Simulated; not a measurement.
C2H6S, triplet, at the geometry of the source list (a higher spin typed on purpose: for a closed-shell molecule this is an excited state); B3LYP/6-31G* in the program.

The input:
Input:
```yaml
crystal:
  periodic: [false, false, false]
  atoms:
    - {symbol: C, position_ang: [-0.79640000, 0.53010000, 0.05840000]}
    - {symbol: C, position_ang: [0.09700000, -0.67710000, -0.14880000]}
    - {symbol: S, position_ang: [1.71710000, -0.49070000, 0.67610000]}
    - {symbol: H, position_ang: [-1.76070000, 0.36040000, -0.41580000]}
    - {symbol: H, position_ang: [-0.34760000, 1.42080000, -0.37700000]}
    - {symbol: H, position_ang: [-0.95460000, 0.70670000, 1.11970000]}
    - {symbol: H, position_ang: [-0.33710000, -1.56940000, 0.30160000]}
    - {symbol: H, position_ang: [0.27990000, -0.86670000, -1.20670000]}
    - {symbol: H, position_ang: [2.10240000, 0.58600000, -0.00740000]}
basis:
  gaussian:
    orbitals: 6-31G*
hamiltonian:
  xc: b3lyp
magnetization: {spin_polarized: true, initial_magnetization: 2}
```

Task: Predict the main parts of the log of this run.

Result: 
```
Functional definition: B3LYP
648 factors; integrals over basis functions are off by at most 6.1e-4 eV
mean field evaluation 1: about -12995.8525 eV, gradient 3.4e1 eV
mean field evaluation 2: about -12981.8424 eV, gradient 5.8e1 eV
mean field evaluation 4: about -13001.7602 eV, gradient 2.5e0 eV
mean field evaluation 8: about -13002.0262 eV, gradient 3.3e-1 eV
mean field evaluation 16: about -13002.0281 eV, gradient 6.9e-4 eV
mean field -13002.02812056 eV, -477.8157203393 hartree, gradient 5.1e-5 eV, S^2 2.003288; 2 other end points of the search recorded, 0 dependent functions left out
reference -13002.02831619 eV, -477.8157275286 hartree; 18, 16 occupied and 43, 45 virtual orbitals, 648 factors
Total energy: -13002.02831619 eV, -477.8157275286 hartree
```
